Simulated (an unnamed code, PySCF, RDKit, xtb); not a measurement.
# C4H5F: from the formula to a structure, part 2 of 2

Only the formula C4H5F is given. Aim: find the structure of lowest free energy at 298.15 K, then its properties.

xtb, the unnamed code and PySCF; isolated molecules.

### Step 11. c535a at CCSD(T)/def2-SVP

Input file input.yaml:

```yaml
basis:
  gaussian:
    orbitals: def2-SVP
crystal:
  periodic: [false, false, false]
  atoms:
    - symbol: C
      position_ang: [-2.840906, -0.219665, -2.554304]
    - symbol: C
      position_ang: [-1.573478, 0.166325, -2.316064]
    - symbol: C
      position_ang: [-0.409048, -0.446821, -2.923008]
    - symbol: C
      position_ang: [0.857930, -0.067027, -2.690101]
    - symbol: F
      position_ang: [1.155388, 0.935952, -1.855490]
    - symbol: H
      position_ang: [-3.065944, -1.043231, -3.240697]
    - symbol: H
      position_ang: [-3.687019, 0.275578, -2.071089]
    - symbol: H
      position_ang: [-1.380518, 0.994213, -1.623626]
    - symbol: H
      position_ang: [-0.551116, -1.277856, -3.621951]
    - symbol: H
      position_ang: [1.748231, -0.517815, -3.138970]
correlation:
  method: ccsd_t
  frozen_orbitals: {H: 0, F: 1, C: 1}
magnetization:
  spin_polarized: false
total_charge: 0
```

The run is started by

```sh
dft run input.yaml --threads 2 --pin off --max-ram 4350MiB --events-out events.jsonl --progress --plain --runs-dir runs
```

Output, shortened:

```text
Warning: RAYON_NUM_THREADS=2 ignored (pool sized by the plan → 2); use --threads N
Functional definition: HF
  name "HF"
[...]
972 factors; integrals over basis functions are off by at most 1.3e-3 eV
[...]
mean field -6900.18403716 eV, -253.5770862530 hartree, gradient 1.1e-6 eV, S^2 0.000000; 0 other end points of the search recorded, 0 dependent functions left out; unrestricted orbitals would lower it
5 core orbitals not correlated: weight in the atoms' cores, before any rotation towards them, 1.000 or more for the frozen orbitals, at most 0.000 for the correlated occupied ones
reference -6900.18403716 eV, -253.5770862530 hartree; 14, 14 occupied and 76, 76 virtual orbitals, 972 factors
second order -19.34542719 eV of doubles, -0.00000000 eV of singles
cycle   1  -19.85178243 eV  change   -5.1e-1 eV  update   1.0e-1
[...]
cycle  10  -20.52050195 eV  change    3.2e-7 eV  update   1.5e-5
perturbative correction -0.69019218 eV, -0.0253640946 hartree
Total energy: -6921.39473129 eV, -254.3565648850 hartree
```

Run time: 11 s. Hardware: 2 threads of Intel Xeon at 2.50GHz (Skylake/Cascade Lake), shared host.

For c590a, c535a, c545a, c095b the log finds that unrestricted Hartree-Fock orbitals lie lower, a sign to watch the closed-shell reference there.

### Step 12. Putting it together

Energies in kcal/mol from c590a; G adds the thermal terms to the CCSD(T)/def2-SVP + MP2/def2-TZVPP - MP2/def2-SVP energy. The columns left of the relaxed level are at the tight-binding geometries.

```
label     SMILES     spin  GFN2-xTB  HF/STO-3G  r2SCAN-D4/def2-SVP  r2SCAN-D4/def2-SVP, relaxed  HF/def2-SVP  MP2/def2-SVP  CCSD(T)/def2-SVP + MP2/def2-TZVPP - MP2/def2-SVP    G  share at equilibrium     T1
c590a  C=CC(=C)F  singlet       0.0        0.0                 0.0                          0.0          0.0           0.0                                               0.0  0.0                97.0 %  0.012
c535a  C=C/C=C\F  singlet       0.6        0.5                 2.3                          2.4          2.2           1.9                                               2.2  2.3                 1.9 %  0.012
c545a  C=C/C=C/F  singlet      -0.4        0.5                 3.1                          3.0          3.0           2.6                                               2.7  2.7                 1.1 %  0.012
c095b  C=C/C=C/F  singlet       1.7        2.3                 6.8                          6.5          5.7           5.2                                               5.6  4.9               < 0.1 %  0.012
```

Lowest found: c590a, `C=CC(=C)F`, a singlet of point group Cs. Bond lengths: C1–C2 1.343 Å, C2–C3 1.453 Å, C3–C4 1.342 Å, C3–F5 1.346 Å, C1–H6 1.093 Å, C1–H7 1.093 Å, C2–H8 1.095 Å, C4–H9 1.091 Å, C4–H10 1.091 Å. Some angles: C1–C2–C3 123.7°, C2–C3–C4 126.5°, C2–C3–F5 114.2°, C4–C3–F5 119.3°, C1–C2–H8 120.9°, C3–C2–H8 115.3°, C2–C1–H6 121.1°, C2–C1–H7 120.9°, C3–C4–H9 119.8°, C3–C4–H10 120.7°.

```xyz
10

C    -1.8655    1.4301   -3.0444
C    -0.9008    0.6262   -2.5671
C    -0.9765   -0.8247   -2.5862
C    -0.0486   -1.6782   -2.1266
F    -2.1088   -1.3103   -3.1284
H    -1.7636    2.5174   -3.0084
H    -2.7772    1.0140   -3.4814
H     0.0130    1.0421   -2.1294
H     0.8713   -1.2923   -1.6859
H    -0.2038   -2.7568   -2.1887
```

### Step 13. Density, orbitals and dipole (PBE0/def2-TZVPD)

Input file input.yaml:

```yaml
crystal:
  periodic: [false, false, false]
  atoms:
    - {symbol: C, position_ang: [-1.865503, 1.430118, -3.044391]}
    - {symbol: C, position_ang: [-0.900834, 0.626208, -2.567094]}
    - {symbol: C, position_ang: [-0.976536, -0.824670, -2.586208]}
    - {symbol: C, position_ang: [-0.048575, -1.678239, -2.126648]}
    - {symbol: F, position_ang: [-2.108828, -1.310337, -3.128444]}
    - {symbol: H, position_ang: [-1.763641, 2.517360, -3.008423]}
    - {symbol: H, position_ang: [-2.777188, 1.014040, -3.481430]}
    - {symbol: H, position_ang: [0.012990, 1.042124, -2.129362]}
    - {symbol: H, position_ang: [0.871277, -1.292330, -1.685920]}
    - {symbol: H, position_ang: [-0.203765, -2.756768, -2.188710]}
basis:
  gaussian:
    orbitals: def2-TZVPD
hamiltonian:
  xc: {name: PBE0}
output:
  forces: true
  orbitals: {seedname: orbitals}
```

The run is started by

```sh
dft run input.yaml --threads 2 --pin off --max-ram 4350MiB --events-out events.jsonl --progress --plain --runs-dir runs
```

Output, shortened:

```text
Warning: RAYON_NUM_THREADS=2 ignored (pool sized by the plan → 2); use --threads N
Functional definition: PBE0
  name "PBE0"
[...]
1148 factors; their error is unknown
[...]
mean field -6940.10203747 eV, -255.0440457069 hartree, gradient 1.8e-5 eV, S^2 0.000000; 0 other end points of the search recorded, 0 dependent functions left out
[...]
reference -6940.10207307 eV, -255.0440470153 hartree; 19, 19 occupied and 214, 214 virtual orbitals, 1148 factors
[...]
Atom 5 at    -1.763641     2.517360    -3.008423 Å, force    -0.026598    -0.353652    -0.008112 eV/Å
Atom 6 at    -2.777188     1.014040    -3.481430 Å, force     0.291106     0.159557     0.139951 eV/Å
Atom 7 at     0.012990     1.042124    -2.129362 Å, force    -0.302342    -0.138829    -0.144642 eV/Å
Atom 8 at     0.871277    -1.292330    -1.685920 Å, force    -0.302557    -0.116449    -0.145261 eV/Å
Atom 9 at    -0.203765    -2.756768    -2.188710 Å, force     0.070492     0.344941     0.029855 eV/Å
Dipole moment:     0.208420     0.164240     0.098825 e Å
```

Wall time 12 s (2 threads of Intel Xeon at 2.50GHz (Skylake/Cascade Lake), shared host).

### Step 14. Frequencies after a tight-binding relaxation (GFN2-xTB)

Input file start.xyz:

```xyz
10
c590a
C     -1.865503     1.430118    -3.044391
C     -0.900834     0.626208    -2.567094
C     -0.976536    -0.824670    -2.586208
C     -0.048575    -1.678239    -2.126648
F     -2.108828    -1.310337    -3.128444
H     -1.763641     2.517360    -3.008423
H     -2.777188     1.014040    -3.481430
H      0.012990     1.042124    -2.129362
H      0.871277    -1.292330    -1.685920
H     -0.203765    -2.756768    -2.188710
```

The run is started by

```sh
xtb start.xyz --gfn 2 --ohess tight
```

Output, shortened:

```text
[...]
         ::                     SUMMARY                     ::
         :::::::::::::::::::::::::::::::::::::::::::::::::::::
         :: total energy             -15.782230069378 Eh    ::
         :: gradient norm              0.000719407818 Eh/a0 ::
         :: HOMO-LUMO gap              3.746701869710 eV    ::
         ::.................................................::
         :: SCC energy               -16.007322099852 Eh    ::
         :: -> isotropic ES            0.013325584699 Eh    ::
         :: -> anisotropic ES          0.000717810549 Eh    ::
         :: -> anisotropic XC          0.006040270931 Eh    ::
         :: -> dispersion             -0.004673795831 Eh    ::
         :: repulsion energy           0.225092030474 Eh    ::
         :: add. restraining           0.000000000000 Eh    ::
         :: total charge              -0.000000000000 e     ::
         :::::::::::::::::::::::::::::::::::::::::::::::::::::
[...]
          | TOTAL ENERGY              -15.782230069377 Eh   |
          | TOTAL ENTHALPY            -15.700788901735 Eh   |
          | TOTAL FREE ENERGY         -15.735362642295 Eh   |
          | GRADIENT NORM               0.000719544216 Eh/α |
[...]
```

### Step 15. Electronic excitations (TD-PBE0/def2-SVPD)

An in-house driver calls PySCF's response routines at TD-PBE0/def2-SVPD; it has no typed input.

Output:

```text
coarse grid: 8536 points
cycle   1  E = -254.6910924809  dE =  4.797e-01  |g| = 4.442e-01  |ddm| = 4.826e+00
cycle   2  E = -254.6698731413  dE =  2.122e-02  |g| = 5.736e-01  |ddm| = 1.157e+00
cycle   3  E = -254.7308302010  dE = -6.096e-02  |g| = 7.728e-02  |ddm| = 6.069e-01
cycle   4  E = -254.7321659567  dE = -1.336e-03  |g| = 2.578e-02  |ddm| = 1.605e-01
cycle   5  E = -254.7323242320  dE = -1.583e-04  |g| = 9.100e-03  |ddm| = 4.493e-02
cycle   6  E = -254.7323422797  dE = -1.805e-05  |g| = 2.495e-03  |ddm| = 1.274e-02
cycle   7  E = -254.7323437442  dE = -1.464e-06  |g| = 5.708e-04  |ddm| = 3.687e-03
final grid: 83296 points
cycle   8  E = -254.7683778239  dE = -1.998e-05  |g| = 5.531e-03  |ddm| = 7.952e-02
cycle   9  E = -254.7683757768  dE =  2.047e-06  |g| = 6.597e-03  |ddm| = 1.837e-02
cycle  10  E = -254.7683857526  dE = -9.976e-06  |g| = 1.022e-03  |ddm| = 8.795e-03
cycle  11  E = -254.7683859543  dE = -2.017e-07  |g| = 1.156e-04  |ddm| = 1.062e-03
cycle  12  E = -254.7683859558  dE = -1.433e-09  |g| = 9.292e-05  |ddm| = 2.590e-04
cycle  13  E = -254.7683859578  dE = -2.069e-09  |g| = 1.074e-05  |ddm| = 1.409e-04
cycle  14  E = -254.7683859579  dE = -2.439e-11  |g| = 4.542e-06  |ddm| = 3.027e-05
converged SCF energy = -254.7683859579

Static polarisability (au): isotropic 55.376, principal 34.553 45.477 86.099

Singlet excitations
state   eV       nm        f      main configurations
  1   5.7213    216.7   0.62223   H->L 0.97
  2   6.5986    187.9   0.00017   H->L+1 0.98
  3   6.9711    177.9   0.04207   H-1->L 0.74, H->L+3 0.24
  4   7.3288    169.2   0.03840   H->L+2 0.98
  5   7.4750    165.9   0.00205   H-2->L 0.94
  6   7.6428    162.2   0.00753   H->L+4 0.93
  7   8.1226    152.6   0.00027   H->L+3 0.73, H-1->L 0.22
  8   8.1609    151.9   0.00767   H->L+5 0.86

Triplet excitations (Tamm-Dancoff, eV): 3.0545 4.9184 6.4653
```

The roots found:

| excited state | energy (eV) | strength |
| --- | --- | --- |
| 1 | 5.721 | 0.6222 |
| 2 | 6.599 | 0.0002 |
| 3 | 6.971 | 0.0421 |
| 4 | 7.329 | 0.0384 |
| 5 | 7.475 | 0.0021 |
| 6 | 7.643 | 0.0075 |
| 7 | 8.123 | 0.0003 |
| 8 | 8.161 | 0.0077 |

### Step 16. NMR shieldings (GIAO PBE0/pcSseg-1)

An in-house driver calls PySCF's response routines at GIAO PBE0/pcSseg-1; it has no typed input.

Output:

```text
coarse grid: 8536 points
cycle   1  E = -254.8357395517  dE =  5.209e-01  |g| = 4.773e-01  |ddm| = 2.768e+00
cycle   2  E = -254.8128040079  dE =  2.294e-02  |g| = 6.200e-01  |ddm| = 7.313e-01
cycle   3  E = -254.8789383296  dE = -6.613e-02  |g| = 7.988e-02  |ddm| = 4.269e-01
cycle   4  E = -254.8803448192  dE = -1.406e-03  |g| = 2.711e-02  |ddm| = 8.341e-02
cycle   5  E = -254.8805123908  dE = -1.676e-04  |g| = 9.740e-03  |ddm| = 2.513e-02
cycle   6  E = -254.8805328287  dE = -2.044e-05  |g| = 2.394e-03  |ddm| = 8.072e-03
cycle   7  E = -254.8805341000  dE = -1.271e-06  |g| = 6.998e-04  |ddm| = 2.079e-03
final grid: 83296 points
cycle   8  E = -254.9165046965  dE = -1.977e-05  |g| = 5.762e-03  |ddm| = 2.083e-02
cycle   9  E = -254.9165027813  dE =  1.915e-06  |g| = 6.726e-03  |ddm| = 9.741e-03
cycle  10  E = -254.9165131370  dE = -1.036e-05  |g| = 1.122e-03  |ddm| = 5.295e-03
cycle  11  E = -254.9165133796  dE = -2.426e-07  |g| = 1.615e-04  |ddm| = 8.213e-04
cycle  12  E = -254.9165133835  dE = -3.870e-09  |g| = 1.194e-04  |ddm| = 2.127e-04
cycle  13  E = -254.9165133865  dE = -3.012e-09  |g| = 1.123e-05  |ddm| = 9.584e-05
cycle  14  E = -254.9165133865  dE = -1.313e-11  |g| = 8.106e-06  |ddm| = 1.488e-05
converged SCF energy = -254.9165133865

GIAO shielding tensors (ppm)
atom      isotropic    diamagn.    paramagn.     s11        s22        s33       span
  0 C       58.549     251.583    -193.034    -55.649     58.289    173.008    228.657
  1 C       46.999     257.167    -210.168    -68.012     64.188    144.820    212.832
  2 C       12.156     252.640    -240.484    -94.624     53.693     77.400    172.024
  3 C       83.449     258.560    -175.111     -8.568    103.661    155.253    163.821
  4 F      286.922     471.931    -185.009    178.065    288.909    393.792    215.727
  5 H       25.693      29.108      -3.415     23.346     25.103     28.629      5.283
  6 H       25.276      28.279      -3.004     22.373     24.027     29.427      7.054
  7 H       25.066      34.246      -9.180     23.263     23.528     28.406      5.143
  8 H       26.641      33.563      -6.922     24.816     25.310     29.796      4.979
  9 H       26.250      28.401      -2.151     23.976     24.699     30.075      6.099
```

Isotropic shieldings (absolute, not shifts):

```
atoms  shielding (ppm)
   C1             58.5
   C2             47.0
   C3             12.2
   C4             83.4
   F5            286.9
   H6            25.69
   H7            25.28
   H8            25.07
   H9            26.64
  H10            26.25
```

### Step 17. The cation at the same geometry (PBE0/def2-TZVPD)

input.yaml: that of step 13 with these lines changed.

```diff
@@ -1 +1,4 @@
+basis:
+  gaussian:
+    orbitals: def2-TZVPD
 crystal:
@@ -13,9 +16,7 @@
     - {symbol: H, position_ang: [-0.203765, -2.756768, -2.188710]}
-basis:
-  gaussian:
-    orbitals: def2-TZVPD
+total_charge: 1
+magnetization:
+  spin_polarized: true
+  initial_magnetization: 1
 hamiltonian:
-  xc: {name: PBE0}
-output:
-  forces: true
-  orbitals: {seedname: orbitals}
+  xc: pbe0
```

The run is started by

```sh
dft run input.yaml --threads 2 --pin off --max-ram 4350MiB --events-out events.jsonl --progress --plain --runs-dir runs
```

Output, shortened:

```text
Warning: RAYON_NUM_THREADS=2 ignored (pool sized by the plan → 2); use --threads N
Functional definition: PBE0
  name "PBE0"
[...]
1148 factors; their error is unknown
[...]
mean field -6931.08872282 eV, -254.7128125031 hartree, gradient 3.4e-5 eV, S^2 0.778383; 0 other end points of the search recorded, 0 dependent functions left out
reference -6931.08875612 eV, -254.7128137267 hartree; 19, 18 occupied and 214, 215 virtual orbitals, 1148 factors
Total energy: -6931.08875612 eV, -254.7128137267 hartree
```

It took 14 s on 2 threads of Intel Xeon at 2.50GHz (Skylake/Cascade Lake), shared host; peak memory 0.64 GiB.

Difference from the parent: 9.01 eV.

### Step 18. The anion at the same geometry (PBE0/def2-TZVPD)

input.yaml: that of step 17 with these lines changed.

```diff
@@ -1,4 +1 @@
-basis:
-  gaussian:
-    orbitals: def2-TZVPD
 crystal:
@@ -16,3 +13,6 @@
     - {symbol: H, position_ang: [-0.203765, -2.756768, -2.188710]}
-total_charge: 1
+basis:
+  gaussian:
+    orbitals: def2-TZVPD
+total_charge: -1
 magnetization:
@@ -21,2 +21,4 @@
 hamiltonian:
-  xc: pbe0
+  xc: {name: PBE0}
+scf:
+  lower_state_search: "off"
```

The run is started by

```sh
dft run input.yaml --threads 2 --pin off --max-ram 4350MiB --events-out events.jsonl --progress --plain --runs-dir runs
```

Output, shortened:

```text
Warning: RAYON_NUM_THREADS=2 ignored (pool sized by the plan → 2); use --threads N
Functional definition: PBE0
  name "PBE0"
[...]
1148 factors; their error is unknown
[...]
mean field -6939.44988224 eV, -255.0200794442 hartree, gradient 8.7e-6 eV, S^2 0.758252; 0 other end points of the search recorded, 0 dependent functions left out
reference -6939.44991959 eV, -255.0200808169 hartree; 20, 19 occupied and 213, 214 virtual orbitals, 1148 factors
Total energy: -6939.44991959 eV, -255.0200808169 hartree
Checks for a lower state left out: stability, starts, cluster_reference, orbital_swaps, neighbouring_geometries, increment
```

It took 10 s on 2 threads of Intel Xeon at 2.50GHz (Skylake/Cascade Lake), shared host; peak memory 0.62 GiB.

Parent less the species with the added electron: -0.65 eV. The extra electron isn't bound at this geometry, so the number measures the basis, not the molecule.

### Step 19. The triplet at the same geometry (PBE0/def2-TZVPD)

Input file input.yaml:

```yaml
crystal:
  periodic: [false, false, false]
  atoms:
    - symbol: C
      position_ang: [-1.865503, 1.430118, -3.044391]
    - symbol: C
      position_ang: [-0.900834, 0.626208, -2.567094]
    - symbol: C
      position_ang: [-0.976536, -0.824670, -2.586208]
    - symbol: C
      position_ang: [-0.048575, -1.678239, -2.126648]
    - symbol: F
      position_ang: [-2.108828, -1.310337, -3.128444]
    - symbol: H
      position_ang: [-1.763641, 2.517360, -3.008423]
    - symbol: H
      position_ang: [-2.777188, 1.014040, -3.481430]
    - symbol: H
      position_ang: [0.012990, 1.042124, -2.129362]
    - symbol: H
      position_ang: [0.871277, -1.292330, -1.685920]
    - symbol: H
      position_ang: [-0.203765, -2.756768, -2.188710]
basis:
  gaussian:
    orbitals: def2-TZVPD
magnetization:
  spin_polarized: true
  initial_magnetization: 2
hamiltonian:
  xc: pbe0
```

The run is started by

```sh
dft run input.yaml --threads 2 --pin off --max-ram 4350MiB --events-out events.jsonl --progress --plain --runs-dir runs
```

Output, shortened:

```text
Warning: RAYON_NUM_THREADS=2 ignored (pool sized by the plan → 2); use --threads N
Functional definition: PBE0
  name "PBE0"
[...]
1148 factors; their error is unknown
[...]
mean field -6936.99354119 eV, -254.9298105757 hartree, gradient 1.7e-5 eV, S^2 2.008336; 2 other end points of the search recorded, 0 dependent functions left out
reference -6936.99357925 eV, -254.9298119744 hartree; 20, 18 occupied and 213, 215 virtual orbitals, 1148 factors
Total energy: -6936.99357925 eV, -254.9298119744 hartree
```

Run time: 24 s. Hardware: 2 threads of Intel Xeon at 2.50GHz (Skylake/Cascade Lake), shared host; peak memory 0.66 GiB.

It lies 3.11 eV above the singlet.

### Step 20. What came out

The summary covers parts 1 to 2.

```
                                                     quantity                                                                       value
                                       lowest structure found                                                      C=CC(=C)F, singlet, Cs
                                                next finalist                                C=C/C=C\F, singlet, 2.3 kcal/mol higher in G
                    share at equilibrium, among the finalists                                                                      97.0 %
                                                       funnel  118 starts, 107 minima at GFN2-xTB, 18 screening runs, 6 relaxed, 4 ranked
harmonic wavenumbers, lowest and highest (r2SCAN-D4/def2-SVP)                                                           167 and 3292 cm⁻¹
                          rotational constants, same geometry                                                 0.3341, 0.142, 0.09966 cm⁻¹
                              dipole moment (PBE0/def2-TZVPD)                                                                      1.36 D
                                HOMO energy (PBE0/def2-TZVPD)                                                                    -6.98 eV
                                LUMO energy (PBE0/def2-TZVPD)                                                                    -1.21 eV
                              HOMO–LUMO gap (PBE0/def2-TZVPD)                                                                     5.77 eV
                        lowest excitation (TD-PBE0/def2-SVPD)                                                         5.72 eV (f = 0.622)
          lowest triplet excitation, same level, Tamm-Dancoff                                                                     3.05 eV
                                   vertical ionisation energy                                                                     9.01 eV
                                   vertical electron affinity                          -0.65 eV (unbound: the value depends on the basis)
                                vertical triplet less singlet                                                                    +3.11 eV
```

In words: The search ends on `C=CC(=C)F`. The margin, 2.3 kcal/mol, is modest. r2SCAN-D4/def2-SVP, r2SCAN-D4/def2-SVP, relaxed, HF/def2-SVP and MP2/def2-SVP already put its bonding pattern lowest among the structures in one piece; GFN2-xTB and HF/STO-3G favour the singlet FC1=CCC1 (c688a, not a finalist). 10 minima inside the window were never screened. The search is not exhaustive (a finite list of starts, one conformer a finalist), so a lower isomer can't be ruled out. Patterns outside the rules of the enumeration were met only by chance. The lowest isomer need not be the one that is made and kept in a bottle, which depends on barriers.
